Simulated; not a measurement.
# Nudged elastic band run: HSSi₂

The input (input.yaml):

```yaml
crystal:
  periodic: [false, false, false]
  atoms:
    - { symbol: Si, position_ang: [-2.321039, 1.032451, 0.279928] }
    - { symbol: Si, position_ang: [-0.592338, -0.416913, 0.646608] }
    - { symbol: S, position_ang: [1.013142, 0.160115, -0.642424] }
    - { symbol: H, position_ang: [1.900235, -0.775652, -0.284102] }
magnetization:
  spin_polarized: true
  initial_magnetization: 1
basis:
  gaussian: { orbitals: "6-31G*" }
hamiltonian:
  xc: { name: BHLYP }
  dispersion: d4
neb:
  order_check: false
  images: 7
  f_tol: 0.05
  max_iterations: 31
  final_atoms:
    - { symbol: Si, position_ang: [-1.64153172, 0.57834516, -0.1161502] }
    - { symbol: Si, position_ang: [0.29896428, -0.4108937, 0.71774428] }
    - { symbol: S, position_ang: [0.29094791, 1.32047018, -0.61643147] }
    - { symbol: H, position_ang: [1.05161952, -1.48792065, 0.0148474] }
  initial_path:
    images:
      - { positions_ang: [[-2.321039, 1.032451, 0.279928], [-0.592338, -0.416913, 0.646608], [1.013142, 0.160115, -0.642424], [1.900235, -0.775652, -0.284102]] }
      - { positions_ang: [[-2.32415243, 0.90820863, 0.38733569], [-0.52775293, -0.27419514, 0.49364824], [1.16902424, 0.1661089, -0.72655473], [1.68288111, -0.8001214, -0.1544192]] }
      - { positions_ang: [[-2.32726586, 0.78396626, 0.49474337], [-0.46316785, -0.13147727, 0.34068848], [1.32490648, 0.17210281, -0.81068545], [1.46552723, -0.82459079, -0.0247364]] }
      - { positions_ang: [[-2.33037929, 0.65972389, 0.60215106], [-0.39858278, 0.01124059, 0.18772872], [1.48078873, 0.17809671, -0.89481618], [1.24817334, -0.84906019, 0.1049464]] }
      - { positions_ang: [[-2.33349272, 0.53548152, 0.70955875], [-0.33399771, 0.15395845, 0.03476896], [1.63667097, 0.18409061, -0.9789469], [1.03081946, -0.87352959, 0.2346292]] }
      - { positions_ang: [[-2.16050247, 0.54619743, 0.50313151], [-0.17575721, 0.01274542, 0.20551279], [1.3002402, 0.4681855, -0.88831805], [1.03601947, -1.02712735, 0.17968375]] }
      - { positions_ang: [[-1.98751222, 0.55691334, 0.29670427], [-0.01751671, -0.12846762, 0.37625662], [0.96380944, 0.7522804, -0.79768919], [1.04121949, -1.18072512, 0.1247383]] }
      - { positions_ang: [[-1.81452197, 0.56762925, 0.09027703], [0.14072378, -0.26968066, 0.54700045], [0.62737868, 1.03637529, -0.70706033], [1.04641951, -1.33432288, 0.06979285]] }
      - { positions_ang: [[-1.64153172, 0.57834516, -0.1161502], [0.29896428, -0.4108937, 0.71774428], [0.29094791, 1.32047018, -0.61643147], [1.05161952, -1.48792065, 0.0148474]] }
```

Run as:

```bash
$ dft run input.yaml --threads 1 --pin off --max-ram 2048MiB --backend cpu --events-out ev --progress --plain --runs-dir out
```

Output, in part (warnings, iteration lines, the closing report on the highest movable image, with atoms numbered from 0):

```
NEB end point (image 0): max|allowed force component| = 1.458e-3 eV/Å (the criterion of neb.relax_end_points is 1.000e-2)
NEB end point (image 8): max|allowed force component| = 7.916e-3 eV/Å (the criterion of neb.relax_end_points is 1.000e-2)
NEB iter   1: max|band force component| = 7.547e0 eV/Å  barrier→ = 2.4154 eV  barrier← = 3.7327 eV  Δτ_max = 0.2000 Å  (1530 SCF iters)
NEB iter   2: max|band force component| = 2.126e0 eV/Å  barrier→ = 1.6018 eV  barrier← = 2.9191 eV  Δτ_max = 0.2000 Å  (722 SCF iters)
NEB iter   3: max|band force component| = 2.042e0 eV/Å  barrier→ = 1.3784 eV  barrier← = 2.6957 eV  Δτ_max = 0.2000 Å  (689 SCF iters)
NEB iter   4: max|band force component| = 1.880e0 eV/Å  barrier→ = 1.3108 eV  barrier← = 2.6281 eV  Δτ_max = 0.1959 Å  (642 SCF iters)
NEB iter   5: max|band force component| = 8.485e-1 eV/Å  barrier→ = 1.3567 eV  barrier← = 2.6740 eV  Δτ_max = 0.0818 Å  (547 SCF iters)
NEB iter   6: max|band force component| = 1.809e0 eV/Å  barrier→ = 1.2207 eV  barrier← = 2.5380 eV  CI = image 3  Δτ_max = 0.2000 Å  (558 SCF iters)
NEB iter   7: max|band force component| = 2.178e0 eV/Å  barrier→ = 1.6551 eV  barrier← = 2.9724 eV  CI = image 3  Δτ_max = 0.1036 Å  (603 SCF iters)
NEB iter   8: max|band force component| = 1.037e0 eV/Å  barrier→ = 1.6292 eV  barrier← = 2.9465 eV  CI = image 3  Δτ_max = 0.1941 Å  (487 SCF iters)
NEB iter   9: max|band force component| = 7.112e-1 eV/Å  barrier→ = 1.6153 eV  barrier← = 2.9325 eV  CI = image 3  Δτ_max = 0.1928 Å  (403 SCF iters)
NEB iter  10: max|band force component| = 5.084e-1 eV/Å  barrier→ = 1.6105 eV  barrier← = 2.9278 eV  CI = image 3  Δτ_max = 0.1920 Å  (409 SCF iters)
NEB iter  11: max|band force component| = 3.682e-1 eV/Å  barrier→ = 1.6066 eV  barrier← = 2.9239 eV  CI = image 3  Δτ_max = 0.2000 Å  (397 SCF iters)
NEB iter  12: max|band force component| = 4.744e-1 eV/Å  barrier→ = 1.6054 eV  barrier← = 2.9226 eV  CI = image 3  Δτ_max = 0.1014 Å  (455 SCF iters)
NEB iter  13: max|band force component| = 3.662e-1 eV/Å  barrier→ = 1.6048 eV  barrier← = 2.9221 eV  CI = image 3  Δτ_max = 0.1007 Å  (389 SCF iters)
NEB iter  14: max|band force component| = 4.032e-1 eV/Å  barrier→ = 1.6046 eV  barrier← = 2.9219 eV  CI = image 3  Δτ_max = 0.0508 Å  (455 SCF iters)
NEB iter  15: max|band force component| = 1.462e-1 eV/Å  barrier→ = 1.6045 eV  barrier← = 2.9218 eV  CI = image 3  Δτ_max = 0.0094 Å  (388 SCF iters)
NEB iter  16: max|band force component| = 5.258e-2 eV/Å  barrier→ = 1.6045 eV  barrier← = 2.9218 eV  CI = image 3  Δτ_max = 0.0240 Å  (372 SCF iters)
NEB iter  17: max|band force component| = 9.476e-3 eV/Å  barrier→ = 1.6045 eV  barrier← = 2.9217 eV  CI = image 3  Δτ_max = 0.0000 Å  (1367 SCF iters)
Total energy: -26601.38739147 eV, -977.5829555685 hartree
Atom 0 at    -2.354028     0.563692     0.639728 Å, force     0.002460    -0.000658     0.000976 eV/Å
Atom 1 at    -0.237516     0.101267     0.114442 Å, force    -0.001939     0.000374    -0.003068 eV/Å
Atom 2 at     1.539006     0.250584    -0.918772 Å, force    -0.000458    -0.001256     0.002312 eV/Å
Atom 3 at     1.052539    -0.915542     0.164613 Å, force    -0.000063     0.001539    -0.000220 eV/Å
Dipole moment:    -0.070565    -0.005327     0.050831 e Å
```

The run converged. The profile has 2 maxima (images 1, 3) with wells between them (image 2): this band takes more than one step, which may be the mechanism or a detour left from its start path. Neighbouring images differ by up to 1.5 eV, so the band resolves the path poorly. A vibrational analysis at the climbing image gives one clearly imaginary mode, 1611i cm⁻¹: a first-order saddle point.

Final band (atoms are numbered from 1 in the order of the input):

```json
{"image": "0", "path coordinate (Å)": "0.00", "energy (eV)": "0.00", "S3–H4 (Å)": "1.34", "Si1–S3 (Å)": "3.57", "Si2–H4 (Å)": "2.68"}
{"image": "1", "path coordinate (Å)": "1.08", "energy (eV)": "0.19", "S3–H4 (Å)": "1.34", "Si1–S3 (Å)": "4.19", "Si2–H4 (Å)": "2.63"}
{"image": "2", "path coordinate (Å)": "2.16", "energy (eV)": "0.13", "S3–H4 (Å)": "1.34", "Si1–S3 (Å)": "4.01", "Si2–H4 (Å)": "2.68"}
{"image": "3", "path coordinate (Å)": "3.25", "energy (eV)": "1.60", "S3–H4 (Å)": "1.66", "Si1–S3 (Å)": "4.21", "Si2–H4 (Å)": "1.64"}
{"image": "4", "path coordinate (Å)": "3.88", "energy (eV)": "0.45", "S3–H4 (Å)": "2.42", "Si1–S3 (Å)": "4.14", "Si2–H4 (Å)": "1.46"}
{"image": "5", "path coordinate (Å)": "4.52", "energy (eV)": "-0.47", "S3–H4 (Å)": "3.00", "Si1–S3 (Å)": "3.72", "Si2–H4 (Å)": "1.48"}
{"image": "6", "path coordinate (Å)": "5.16", "energy (eV)": "-0.64", "S3–H4 (Å)": "3.09", "Si1–S3 (Å)": "3.03", "Si2–H4 (Å)": "1.47"}
{"image": "7", "path coordinate (Å)": "5.80", "energy (eV)": "-1.01", "S3–H4 (Å)": "3.12", "Si1–S3 (Å)": "2.32", "Si2–H4 (Å)": "1.47"}
{"image": "8", "path coordinate (Å)": "6.44", "energy (eV)": "-1.32", "S3–H4 (Å)": "2.98", "Si1–S3 (Å)": "2.13", "Si2–H4 (Å)": "1.49"}
```

Run time: 17 min on 1 thread of Arm Neoverse N1, with other jobs on the host, peak memory 0.17 GiB.
